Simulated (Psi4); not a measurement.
# NO (nitric oxide): UB2PLYP/def2-TZVPPD (density fitting for correlation)

What is the vertical ionisation energy of NO (nitric oxide) at UB2PLYP/def2-TZVPPD (density fitting for correlation)? 

The results are computed with Psi4 1.11.

4 further runs of the same task are left out: 3 that didn't finish, 1 set aside as unsound or not needed.

## Step 1: The molecule

NO has 2 atoms, charge 0, and is taken as a doublet. SMILES: `[N]=O`. The shape is that of a PBE0-D4/def2-TZVP optimisation.

Bond lengths: N1–O2 1.140 Å.

## Step 2: A single-point energy at UB2PLYP/def2-TZVPPD (density fitting for correlation)

no.json reads:

```json
{
 "schema_name": "qcschema_input",
 "schema_version": 1,
 "molecule": {
  "schema_name": "qcschema_molecule",
  "schema_version": 2,
  "symbols": ["N", "O"],
  "geometry": [-0.91390935, 0.33453822, -0.46107428, 0.91390935, -0.33453822, 0.46107428],
  "molecular_charge": 0,
  "molecular_multiplicity": 2,
  "fix_symmetry": "c1"
 },
 "driver": "energy",
 "model": {
  "method": "b2plyp",
  "basis": "def2-TZVPPD"
 },
 "keywords": {
  "reference": "uks",
  "puream": true,
  "e_convergence": 1e-09,
  "d_convergence": 1e-08,
  "scf_type": "pk",
  "dft_radial_points": 99,
  "dft_spherical_points": 590,
  "num_frozen_docc": 2,
  "maxiter": 100
 }
}
```

Command:

```bash
psi4 --qcschema no.json -n 1 --memory 2200MB
```

stdout:

```text
Psi4 1.11 release

   => Loading Basis Set <=

    Name: DEF2-TZVPPD
    Role: ORBITAL
    Keyword: BASIS

         ---------------------------------------------------------
                                   SCF
                              UKS Reference
                        1 Threads,   2098 MiB Core
         ---------------------------------------------------------

  ==> Geometry <==

    Molecular point group: c1
    Full point group: C_inf_v

    Geometry (in Bohr), charge = 0, multiplicity = 2:

       Center              X                  Y                   Z               Mass
    ------------   -----------------  -----------------  -----------------  -----------------
         N           -0.000000000000     0.000000000000    -1.148416126589    14.003074004430
         O            0.000000000000    -0.000000000000     1.005404304492    15.994914619570

  Running in c1 symmetry.

  Rotational constants: A = ************  B =      1.73805  C =      1.73805 [cm^-1]
  Rotational constants: A = ************  B =  52105.40489  C =  52105.40489 [MHz]
  Nuclear repulsion =   26.000310514228101

  Charge       = 0
  Multiplicity = 2
  Electrons    = 15
  Nalpha       = 8
  Nbeta        = 7

  ==> Algorithm <==

  SCF Algorithm Type is PK.
  DIIS enabled.
  MOM disabled.
  Fractional occupation disabled.
  Guess Type is SAD.
  Energy threshold   = 1.00e-09
  Density threshold  = 1.00e-08
  Integral threshold = 1.00e-12

  ==> Primary Basis <==

  Basis Set: DEF2-TZVPPD
    Blend: DEF2-TZVPPD
    Number of shells: 27
    Number of basis functions: 77
    Number of Cartesian functions: 89
    Spherical Harmonics?: true
    Max angular momentum: 3

  ==> DFT Potential <==

   => LibXC <=

    Version 7.1.2

   => Composite Functional: B2PLYP <=

    B2PLYP Double Hybrid Exchange-Correlation Functional

    Deriv               =              1
    GGA                 =           TRUE
    Meta                =          FALSE

    Exchange Hybrid     =           TRUE
    MP2 Hybrid          =           TRUE

   => Exchange Functionals <=

    0.4700     XC_GGA_X_B88

   => Exact (HF) Exchange <=

    0.5300               HF

   => Correlation Functionals <=

    0.7300     XC_GGA_C_LYP

   => MP2 Correlation <=

    0.2700       MP2

   => LibXC Density Thresholds  <==

    XC_GGA_C_LYP:  1.00E-14
    XC_GGA_X_B88:  1.00E-15

   => Molecular Quadrature <=

    Radial Scheme          =       TREUTLER
    Pruning Scheme         =           NONE
    Nuclear Scheme         =       TREUTLER

    Blocking Scheme        =         OCTREE
    BS radius alpha        =              1
    Pruning alpha          =              1
    Radial Points          =             99
    Spherical Points       =            590
    Total Points           =         115273
    Total Blocks           =            942
    Max Points             =            256
    Max Functions          =             77
    Weights Tolerance      =       1.00E-15

  ==> Integral Setup <==

  Using in-core PK algorithm.
   Calculation information:
      Number of atoms:                   2
      Number of AO shells:              27
      Number of primitives:             45
      Number of atomic orbitals:        89
      Number of basis functions:        77

      Integral cutoff                 1.00e-12
      Number of threads:                 1

  Performing in-core PK
  Using 9021012 doubles for integral storage.
  We computed 71245 shell quartets total.
  Whereas there are 71631 unique shell quartets.

  ==> DiskJK: Disk-Based J/K Matrices <==

    J tasked:                  Yes
    K tasked:                  Yes
    wK tasked:                  No
    Memory [MiB]:             1333
    Schwarz Cutoff:          1E-12

  Cached 100.0% of DFT collocation blocks in 0.234 [GiB].

  Minimum eigenvalue in the overlap matrix is 2.8987434836E-04.
  Reciprocal condition number of the overlap matrix is 5.1182637196E-05.
    Using symmetric orthogonalization.

  ==> Pre-Iterations <==

  SCF Guess: Superposition of Atomic Densities via on-the-fly atomic UHF (no occupation information).

   -------------------------
    Irrep   Nso     Nmo
   -------------------------
     A         77      77
   -------------------------
    Total      77      77
   -------------------------

  ==> Iterations <==

                        Total Energy        Delta E     RMS |[F,P]|

   @UKS iter SAD:  -129.20873403120117   -1.29209e+02   0.00000e+00
   @UKS iter   1:  -129.71834631147968   -5.09612e-01   2.63884e-03 ADIIS/DIIS
   @UKS iter   2:  -129.72641870691501   -8.07240e-03   1.96597e-03 ADIIS/DIIS
   @UKS iter   3:  -129.73173573004598   -5.31702e-03   1.00112e-03 ADIIS/DIIS
   @UKS iter   4:  -129.73375212930466   -2.01640e-03   1.61343e-04 ADIIS/DIIS
   @UKS iter   5:  -129.73384534413526   -9.32148e-05   4.22201e-05 DIIS
   @UKS iter   6:  -129.73385715061477   -1.18065e-05   1.90579e-05 DIIS
   @UKS iter   7:  -129.73386371630545   -6.56569e-06   1.06576e-05 DIIS
   @UKS iter   8:  -129.73386681402235   -3.09772e-06   5.37736e-06 DIIS
   @UKS iter   9:  -129.73386770585358   -8.91831e-07   2.66971e-06 DIIS
   @UKS iter  10:  -129.73386794343463   -2.37581e-07   8.13664e-07 DIIS
   @UKS iter  11:  -129.73386795932504   -1.58904e-08   7.75386e-08 DIIS
   @UKS iter  12:  -129.73386795939155   -6.65068e-11   1.43222e-08 DIIS
   @UKS iter  13:  -129.73386795939265   -1.10845e-12   1.40116e-09 DIIS
  Energy and wave function converged.

  ==> Post-Iterations <==

   Electrons on quadrature grid:
      Nalpha   =    7.9999999995 ; deviation = -4.996e-10
      Nbeta    =    7.0000000006 ; deviation = 5.760e-10
      Ntotal   =   15.0000000001 ; deviation = 7.642e-11

   @Spin Contamination Metric:   7.004803145E-03
   @S^2 Expected:                7.500000000E-01
   @S^2 Observed:                7.570048031E-01
   @S   Expected:                5.000000000E-01
   @S   Observed:                5.000000000E-01

    Orbital Energies [Eh]
    ---------------------

    Alpha Occupied:

       1A    -19.872001     2A    -14.991363     3A     -1.413981
       4A     -0.808149     5A     -0.652078     6A     -0.581752
       7A     -0.581701     8A     -0.304436

    Alpha Virtual:

       9A     -0.028400    10A      0.071298    11A      0.091240
      12A      0.091592    13A      0.093139    14A      0.165405
      15A      0.313842    16A      0.314018    17A      0.341420
      18A      0.353699    19A      0.366662    20A      0.423555
      21A      0.465577    22A      0.468773    23A      0.479849
      24A      0.501934    25A      0.502512    26A      0.516174
      27A      0.521538    28A      0.586332    29A      0.765175
      30A      0.887479    31A      0.917993    32A      0.924198
      33A      1.191813    34A      1.247436    35A      1.248917
      36A      1.394142    37A      1.401371    38A      1.697771
      39A      1.822571    40A      1.823342    41A      2.028753
      42A      2.047219    43A      2.272711    44A      2.278153
      45A      2.284779    46A      2.369137    47A      2.667080
      48A      3.062867    49A      3.075898    50A      3.316783
      51A      3.918342    52A      3.918695    53A      3.922712
      54A      3.923586    55A      3.971881    56A      4.306390
      57A      4.308225    58A      4.669505    59A      4.673115
      60A      4.859105    61A      4.905984    62A      4.909227
      63A      5.229010    64A      5.229087    65A      5.505553
      66A      5.748647    67A      5.749356    68A      6.498817
      69A      6.500184    70A      6.630835    71A      6.634087
      72A      7.101947    73A      7.106965    74A      7.319026
      75A      7.510206    76A     32.419419    77A     44.578147

    Beta Occupied:

       1A    -19.859111     2A    -14.970838     3A     -1.384778
       4A     -0.753291     5A     -0.572302     6A     -0.548861
       7A     -0.534234

    Beta Virtual:

       8A     -0.011228     9A      0.031068    10A      0.072612
      11A      0.091818    12A      0.095389    13A      0.096220
      14A      0.166242    15A      0.317174    16A      0.317304
      17A      0.355684    18A      0.366080    19A      0.368791
      20A      0.427347    21A      0.470728    22A      0.481506
      23A      0.491533    24A      0.505359    25A      0.505552
      26A      0.524165    27A      0.539689    28A      0.597381
      29A      0.781531    30A      0.891095    31A      0.925598
      32A      0.940249    33A      1.195425    34A      1.277917
      35A      1.278034    36A      1.404258    37A      1.432088
      38A      1.710726    39A      1.846937    40A      1.846981
      41A      2.053089    42A      2.082619    43A      2.293579
      44A      2.302337    45A      2.327702    46A      2.376032
      47A      2.677338    48A      3.080323    49A      3.109793
      50A      3.329968    51A      3.945529    52A      3.945630
      53A      3.960896    54A      3.960962    55A      3.989208
      56A      4.311483    57A      4.343400    58A      4.734653
      59A      4.736311    60A      4.877980    61A      4.914864
      62A      4.952358    63A      5.250991    64A      5.250999
      65A      5.522150    66A      5.766312    67A      5.766468
      68A      6.535873    69A      6.535905    70A      6.637419
      71A      6.668359    72A      7.105176    73A      7.135608
      74A      7.336979    75A      7.518900    76A     32.435546
      77A     44.587762

    Final Occupation by Irrep:
              A
    DOCC [     7 ]
    SOCC [     1 ]
    NA   [     8 ]
    NB   [     7 ]

  @UKS Final Energy:  -129.73386795939265

   => Energetics <=

    Nuclear Repulsion Energy =             26.0003105142281008
    One-Electron Energy =                -228.3419697357921336
    Two-Electron Energy =                  79.9647719762451032
    DFT Exchange-Correlation Energy =      -7.3569807140737229
    Empirical Dispersion Energy =           0.0000000000000000
    VV10 Nonlocal Energy =                  0.0000000000000000
    Total Energy =                       -129.7338679593926543

  UHF NO Occupations:
  HONO-2 :    6  A 1.9990014
  HONO-1 :    7  A 1.9980051
  HONO-0 :    8  A 1.0000000
  LUNO+0 :    9  A 0.0019949
  LUNO+1 :   10  A 0.0009986
  LUNO+2 :   11  A 0.0003040
  LUNO+3 :   12  A 0.0001834

Computation Completed

Properties will be evaluated at   0.000000,   0.000000,   0.000000 [a0]

Properties computed using the SCF density matrix

 Multipole Moments:

 ------------------------------------------------------------------------------------
     Multipole            Electronic (a.u.)      Nuclear  (a.u.)        Total (a.u.)
 ------------------------------------------------------------------------------------

 L = 1.  Multiply by 2.5417464519 to convert [e a0] to [Debye]
 Dipole X            :          0.0000000            0.0000000            0.0000000
 Dipole Y            :          0.0000000           -0.0000000            0.0000000
 Dipole Z            :         -0.0045052            0.0043215           -0.0001836
 Magnitude           :                                                    0.0001836

 ------------------------------------------------------------------------------------

	total time  =         13 seconds =       0.22 minutes

   => Loading Basis Set <=

    Name: (DEF2-TZVPPD AUX)
    Role: RIFIT
    Keyword: DF_BASIS_MP2

	 --------------------------------------------------------
	                          DF-MP2
	      2nd-Order Density-Fitted Moller-Plesset Theory
	              UMP2 Wavefunction,   1 Threads

	 --------------------------------------------------------

	 --------------------------------------------------------
	                 NBF =    77, NAUX =   184
	 --------------------------------------------------------
	   CLASS    FOCC     OCC    AOCC    AVIR     VIR    FVIR
	   ALPHA       2       8       6      69      69       0
	    BETA       2       7       5      70      70       0
	 --------------------------------------------------------

	-----------------------------------------------------------
	 ==================> DF-MP2 Energies <====================
	-----------------------------------------------------------
	 Reference Energy          =    -129.7338679593926543 [Eh]
	 Singles Energy            =      -0.0000000000000000 [Eh]
	 Same-Spin Energy          =      -0.1306142646136874 [Eh]
	 Opposite-Spin Energy      =      -0.3605688171646284 [Eh]
	 Correlation Energy        =      -0.4911830817783158 [Eh]
	 Total Energy              =    -130.2250510411709570 [Eh]
	-----------------------------------------------------------
	 ================> DF-SCS-MP2 Energies <==================
	-----------------------------------------------------------
	 SCS Same-Spin Scale       =       0.3333333333333333 [-]
	 SCS Opposite-Spin Scale   =       1.2000000000000000 [-]
	 SCS Same-Spin Energy      =      -0.0435380882045625 [Eh]
	 SCS Opposite-Spin Energy  =      -0.4326825805975540 [Eh]
	 SCS Correlation Energy    =      -0.4762206688021164 [Eh]
	 SCS Total Energy          =    -130.2100886281947680 [Eh]
	-----------------------------------------------------------

    B2PLYP Energy Summary
    ---------------------
    DFT Reference Energy                  =  -129.7338679593926543
    Scaled MP2 Correlation                =    -0.1326194320801453
    @Final double-hybrid DFT total energy =  -129.8664873914727877

	total time  =          0 seconds =       0.00 minutes

    Psi4 run time: 0:00:14.00
```

The result, in JSON:

```text
{
 "driver": "energy",
 "model": {
  "method": "b2plyp",
  "basis": "def2-TZVPPD"
 },
 "success": true,
 "return_result": -129.8664873914728,
 "properties": {
  "calcinfo_nbasis": 77,
  "calcinfo_nmo": 77,
  "calcinfo_nalpha": 8,
  "calcinfo_nbeta": 7,
  "calcinfo_natom": 2,
  "nuclear_repulsion_energy": 26.0003105142281,
  "return_energy": -129.8664873914728,
  "scf_one_electron_energy": -228.34196973579213,
  "scf_two_electron_energy": 79.9647719762451,
  "scf_xc_energy": -7.356980714073723,
  "scf_dipole_moment": [1.1926669428354124e-11, 2.3572146008492153e-11, -0.0001836462914567849],
  "scf_total_energy": -129.73386795939265,
  "scf_iterations": 13
 }
}
```

It took 17 s on 1 thread of Intel Xeon at 2.50GHz (Skylake/Cascade Lake), shared host; peak memory 0.52 GiB.

(Continued in part 2 of 2.)
